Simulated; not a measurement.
A made-up structure of C$_{3}$H$_{3}$F, singlet:

```
7
angstrom
F -1.6000 -1.0076 0.7381
C -0.5265 -0.4670 0.2721
C 0.7834 -0.4705 -0.1533
C -0.1111 0.6125 -0.0961
H 1.8223 -0.8412 -0.4114
H 0.1152 1.2854 0.7450
H -0.4833 0.8883 -1.0945
```

It is relaxed with PBE-D4/def2-SVP and then PBE0-D4/def2-TZVP. Atoms count as bonded within 1.22 times the sum of their covalent radii (H–H: 0.88 Å). The end point is not checked to be a true minimum.

Task: Does its bonding change? (Judge from chemistry; the calculation decides.)

Result: Computed: No: no bond forms or breaks.

Where it ends: The first stage lowers the energy by 2.87 eV in 7 steps. It ends as C₃H₃F (FC1=CC1):
```
7
angstrom
F -1.4873 -1.2902 0.7625
C -0.4902 -0.5915 0.2872
C 0.7233 -0.5579 -0.1149
C -0.0997 0.7527 -0.1300
H 1.6838 -0.9852 -0.3352
H 0.1122 1.5199 0.6169
H -0.4420 1.1522 -1.0864
```

For scale, one of the runs: PBE0-D4/def2-TZVP relaxation, 142 basis functions, launched by `dft run in.yaml --threads 2 --pin off --events-out ev --progress --plain --max-ram 4352MiB`. The run took about 18 s on 2 CPU threads of an Intel Xeon Platinum 8259CL (shared host).
